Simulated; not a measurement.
fcc Pt was calculated with PBE (plane waves, PAW).

Run with plane-wave cutoff 520 eV, 18×18×18 k mesh, Fermi–Dirac smearing 0.1 eV, perturbation theory, force constants from a 6×6×6 q mesh, scalar-relativistic PAW data made under PBE.

Quasi-harmonic results against temperature at zero pressure (zero-point motion included, B isothermal):

```json
[
 {"T (K)": "100", "a (Å)": "3.9744", "linear α (10⁻⁶/K)": "8.28", "B (GPa)": "243.3", "C_P (J/K per mol of atoms)": "20.56", "Grüneisen γ": "2.80"},
 {"T (K)": "200", "a (Å)": "3.9782", "linear α (10⁻⁶/K)": "10.12", "B (GPa)": "238.2", "C_P (J/K per mol of atoms)": "24.93", "Grüneisen γ": "2.80"},
 {"T (K)": "400", "a (Å)": "3.9868", "linear α (10⁻⁶/K)": "11.40", "B (GPa)": "227.1", "C_P (J/K per mol of atoms)": "27.41", "Grüneisen γ": "2.81"},
 {"T (K)": "500", "a (Å)": "3.9915", "linear α (10⁻⁶/K)": "11.91", "B (GPa)": "221.3", "C_P (J/K per mol of atoms)": "28.22", "Grüneisen γ": "2.82"},
 {"T (K)": "700", "a (Å)": "4.0014", "linear α (10⁻⁶/K)": "12.96", "B (GPa)": "209.0", "C_P (J/K per mol of atoms)": "29.69", "Grüneisen γ": "2.84"},
 {"T (K)": "900", "a (Å)": "4.0122", "linear α (10⁻⁶/K)": "14.15", "B (GPa)": "195.7", "C_P (J/K per mol of atoms)": "31.12", "Grüneisen γ": "2.88"},
 {"T (K)": "1000", "a (Å)": "4.0181", "linear α (10⁻⁶/K)": "14.83", "B (GPa)": "188.8", "C_P (J/K per mol of atoms)": "31.87", "Grüneisen γ": "2.91"}
]
```

The crystal is taken as a harmonic solid at every temperature: melting, phase changes and anharmonicity beyond the change of volume are not seen. The heat capacity includes the electrons' thermal share.
